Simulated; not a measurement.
Input file:

```yaml
crystal:
  periodic: [false, false, false]
  atoms:
    - {symbol: C, position_ang: [0.000000, 0.000000, 0.044733]}
    - {symbol: C, position_ang: [0.000000, 0.000000, -1.155483]}
    - {symbol: H, position_ang: [0.000000, 0.000000, 1.110750]}
basis:
  gaussian: {orbitals: cc-pVDZ}
magnetization: {spin_polarized: true, initial_magnetization: 1}
correlation: {method: ccsdtq, electrons: outside_noble_gas}
```

```sh
$ dft run in.yaml --threads 2 --pin off --events-out ev --progress --plain --max-ram 15360MiB --backend cuda --devices 0, --max-vram 18GiB
```

(1) Roughly how long does this take on 2 threads of AMD EPYC 7R13 with a shared H100 80 GB, shared host, and how much host memory?

```
570 factors; integrals over basis functions are off by at most 1.3e-7 eV
mean field evaluation 1: about -2070.4116 eV, gradient 1.3e1 eV
mean field evaluation 2: about -2070.4162 eV, gradient 1.3e1 eV
mean field evaluation 4: about -2071.9277 eV, gradient 3.2e0 eV
mean field evaluation 8: about -2072.2748 eV, gradient 7.7e-1 eV
mean field evaluation 16: about -2072.3322 eV, gradient 1.9e-6 eV
mean field evaluation 32: about -2071.7822 eV, gradient 6.3e-5 eV
mean field evaluation 64: about -2071.7703 eV, gradient 3.8e-1 eV
mean field evaluation 96: about -2071.7822 eV, gradient 5.1e-3 eV
mean field evaluation 128: about -2072.0198 eV, gradient 1.4e0 eV
mean field evaluation 160: about -2071.7730 eV, gradient 1.7e-3 eV
mean field -2072.33222261 eV, -76.1568045037 hartree, gradient 1.9e-6 eV, S^2 1.110178; 6 other end points of the search recorded, 0 dependent functions left out
determinant -2072.33222261 eV, -76.1568045037 hartree, with singles and doubles -2078.62511968 eV, -76.3880642055 hartree
determinant -2071.80734535 eV, -76.1375156200 hartree, with singles and doubles -2077.96892527 eV, -76.3639495059 hartree
determinant -2071.78222274 eV, -76.1365923811 hartree, with singles and doubles -2077.84755504 eV, -76.3594892321 hartree
determinant -2071.77296968 eV, -76.1362523375 hartree, with singles and doubles -2078.33459421 eV, -76.3773875914 hartree
determinant -2072.33222261 eV, -76.1568045037 hartree, with singles and doubles -2078.63191670 eV, -76.3883139914 hartree
determinant -2071.77296968 eV, -76.1362523375 hartree, with singles and doubles -2078.61272595 eV, -76.3876087442 hartree
2 core orbitals not correlated: weight in the atoms' cores, before any rotation towards them, 1.000 or more for the frozen orbitals, at most 0.000 for the correlated occupied ones
reference -2072.33222261 eV, -76.1568045037 hartree; 5, 4 occupied and 26, 27 virtual orbitals, 570 factors
second order -5.32190664 eV of doubles, -0.00000000 eV of singles
...
cycle  13  -6.63263844 eV  change   -4.7e-5 eV  update   5.5e-5
cycle  14  -6.63273492 eV  change   -9.6e-5 eV  update   2.9e-5
cycle  15  -6.63277053 eV  change   -3.6e-5 eV  update   1.5e-5
cycle  16  -6.63276581 eV  change    4.7e-6 eV  update   6.7e-6
cycle  17  -6.63276798 eV  change   -2.2e-6 eV  update   4.2e-6
cycle  18  -6.63276484 eV  change    3.1e-6 eV  update   2.4e-6
cycle  19  -6.63276651 eV  change   -1.7e-6 eV  update   1.5e-6
cycle  20  -6.63276906 eV  change   -2.6e-6 eV  update   8.5e-7
cycle  21  -6.63277059 eV  change   -1.5e-6 eV  update   4.2e-7
cycle  22  -6.63277100 eV  change   -4.2e-7 eV  update   2.1e-7
Total energy: -2078.96499361 eV, -76.4005543421 hartree
```

Answers

(1) 42 s wall and 0.87 GiB.
